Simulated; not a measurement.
## C3H5S, SMILES S[C]1CC1: vertical spin-state energies

Run with the Python package of the program (0.2.0).

`c3h5s_spin.py`
```python
"""Vertical spin-state energies of C3H5S."""

import dft as az

GEOMETRY = """
S     1.81900   -0.42250   -1.03330
C     0.00880   -0.12800   -1.05120
C    -0.67670   -0.63770    0.20920
C    -0.43310    0.84840    0.03030
H     2.03820   -0.29170    0.35180
H    -0.03170   -1.11990    0.97370
H    -1.73520   -0.93590    0.05850
H    -1.34880    1.42130   -0.22540
H     0.35940    1.26610    0.68640
"""


def main() -> None:
    molecule = az.Crystal.molecule()
    for line in GEOMETRY.strip().splitlines():
        symbol, *xyz = line.split()
        molecule = molecule.atom(symbol, [float(v) for v in xyz])

    setup = (
        molecule.calculation()
        .basis(gaussian="def2-TZVP")  # the orbital basis, by name
        .functional("PBE0")
    )
    found = {}
    for unpaired in [1, 3]:
        summary = setup.spin("collinear", total=unpaired).run().report
        s = unpaired / 2
        found[unpaired] = summary["free_energy_ev"]
        print(f"2S+1 = {unpaired + 1}: E = {found[unpaired]:.5f} eV, <S^2> = {abs(summary['mean_field']['state']['spin_squared']):.3f} (pure state {s * (s + 1):.2f})")
    lowest = min(found, key=found.get)
    for unpaired, e in found.items():
        print(f"multiplicity {unpaired + 1}: {96.485332 * (e - found[lowest]):.1f} kJ/mol above the lowest")


if __name__ == "__main__":
    main()
```

```console
$ python c3h5s_spin.py
2S+1 = 2: E = -14018.01745 eV, <S^2> = 0.755 (pure state 0.75)
2S+1 = 4: E = -14013.68899 eV, <S^2> = 3.760 (pure state 3.75)
multiplicity 2: 0.0 kJ/mol above the lowest
multiplicity 4: 417.6 kJ/mol above the lowest
```

In order: multiplicity 2 (+0.00 eV) and multiplicity 4 (+4.33 eV), all at the one geometry.

What to keep in mind:
- Total energies depend on the basis set; only differences at equal settings carry meaning.
- The geometry is a force-field or estimated start, not a minimum of this method, and the basis set is short of its limit. All parts are taken at fixed geometry, without zero-point energy.
- The run takes the species as open-shell (spin multiplicity 2), which needn't be its ground state.
- Run time: 18 s on 1 thread of Arm Neoverse V2, with other jobs on the host, peak memory 0.43 GiB.
